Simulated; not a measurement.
# USx+PBEsolc(a = 0.5)/jorge-DZP (density fitting with def2-universal-jkfit, exact exchange 0.5) run of PF3 (phosphorus trifluoride)

Aim: the energy change on altering one bond length of PF3 (phosphorus trifluoride) at USx+PBEsolc(a = 0.5)/jorge-DZP (density fitting with def2-universal-jkfit, exact exchange 0.5), from 2 runs. 

The calculation is run with an electronic-structure code.

5 further runs of the same task are left out: 3 that didn't finish, 2 set aside as unsound or not needed.

### Step 1. Starting point

The species is PF3 (4 atoms), meant as a singlet with charge 0. As SMILES, `FP(F)F`. The shape is that of a PBE0-D4/def2-TZVP optimisation.

Bond lengths: F1–P2 1.572 Å, P2–F3 1.572 Å, P2–F4 1.572 Å. Angles: F1–P2–F3 97.6°, F1–P2–F4 97.6°, F3–P2–F4 97.6°.

### Step 2. A single-point energy at USx+PBEsolc(a = 0.5)/jorge-DZP (density fitting with def2-universal-jkfit, exact exchange 0.5)

Input file input.yaml:

```yaml
crystal:
  periodic: [false, false, false]
  atoms:
    - symbol: F
      position_ang: [0.834400, -0.663200, 0.874500]
    - symbol: P
      position_ang: [-0.297500, 0.314600, 0.392300]
    - symbol: F
      position_ang: [-1.061900, -0.696500, -0.536900]
    - symbol: F
      position_ang: [0.525000, 1.045200, -0.730000]
basis:
  gaussian:
    orbitals: jorge-DZP.json
    fitting: {mean_field: def2-universal-jkfit}
hamiltonian:
  xc:
    text: |
      parameter a = 0.5
      exchange = (1 - a)*slater_x + a*exact_x
      correlation = pbesol_c
magnetization:
  spin_polarized: true
```

The basis set jorge-DZP is read from a file made from the Basis Set Exchange's data (not shown).

On the command line:

```console
$ dft run input.yaml --threads 1 --pin off --max-ram 2610MiB --events-out events.jsonl --progress --plain --runs-dir runs
```

Standard output:

```text
Warning: RAYON_NUM_THREADS=1 ignored (pool sized by the plan → 1); use --threads N
Functional definition: unnamed
  parameter a = 0.5
  exchange = (1 - a)*slater_x + a*exact_x
  correlation = pbesol_c
359 factors; integrals over basis functions are off by at most 1.8e0 eV
mean field evaluation 1: about -17378.7671 eV, gradient 2.7e1 eV
mean field evaluation 2: about -17378.4037 eV, gradient 3.0e1 eV
mean field evaluation 4: about -17381.1605 eV, gradient 2.4e-1 eV
mean field evaluation 8: about -17381.1620 eV, gradient 3.0e-3 eV
mean field -17381.16196924 eV, -638.7459209948 hartree, gradient 1.2e-5 eV, S^2 0.000000; 0 other end points of the search recorded, 0 dependent functions left out
reference -17381.16197349 eV, -638.7459211509 hartree; 21, 21 occupied and 48, 48 virtual orbitals, 359 factors
Total energy: -17381.16197349 eV, -638.7459211509 hartree
```

Wall time 1.3 s (1 thread of Arm Neoverse V2, shared host).

### Step 3. The distorted shape

input.yaml: that of step 2 with these lines changed.

```diff
@@ -4,7 +4,7 @@
     - symbol: F
-      position_ang: [0.834400, -0.663200, 0.874500]
+      position_ang: [0.752166, -0.736246, 0.986709]
     - symbol: P
-      position_ang: [-0.297500, 0.314600, 0.392300]
+      position_ang: [-0.379734, 0.241554, 0.504509]
     - symbol: F
-      position_ang: [-1.061900, -0.696500, -0.536900]
+      position_ang: [-1.144134, -0.769546, -0.424691]
     - symbol: F
```

The basis set jorge-DZP is read from a file made from the Basis Set Exchange's data (not shown).

On the command line:

```console
$ dft run input.yaml --threads 1 --pin off --max-ram 2610MiB --events-out events.jsonl --progress --plain --runs-dir runs
```

Standard output:

```text
Warning: RAYON_NUM_THREADS=1 ignored (pool sized by the plan → 1); use --threads N
[... 4 set-up lines as earlier in the session ...]
359 factors; integrals over basis functions are off by at most 1.8e0 eV
mean field evaluation 1: about -17378.0600 eV, gradient 2.8e1 eV
mean field evaluation 2: about -17377.0400 eV, gradient 3.5e1 eV
mean field evaluation 4: about -17380.8660 eV, gradient 1.2e0 eV
mean field evaluation 8: about -17380.8718 eV, gradient 6.4e-3 eV
mean field -17380.87181487 eV, -638.7352580186 hartree, gradient 3.3e-5 eV, S^2 0.000000; 0 other end points of the search recorded, 0 dependent functions left out
reference -17380.87181903 eV, -638.7352581712 hartree; 21, 21 occupied and 48, 48 virtual orbitals, 359 factors
Total energy: -17380.87181903 eV, -638.7352581712 hartree
```

Run time: 1.4 s. Hardware: 1 thread of Arm Neoverse V2, shared host.

### Step 4. Results

Level: USx+PBEsolc(a = 0.5)/jorge-DZP (density fitting with def2-universal-jkfit, exact exchange 0.5).

| quantity | value |
| --- | --- |
| first shape: total energy | -638.74592 Eh |
| distorted shape: total energy | -638.73526 Eh |
| energy change with the P2–F4 bond stretched from 1.572 to 1.729 Å | 0.290 eV |

**Reading.** With the P2–F4 bond stretched from 1.572 to 1.729 Å the energy rises by 0.29 eV (28.0 kJ/mol). The first shape isn't relaxed at this level, so the change isn't measured from a minimum.
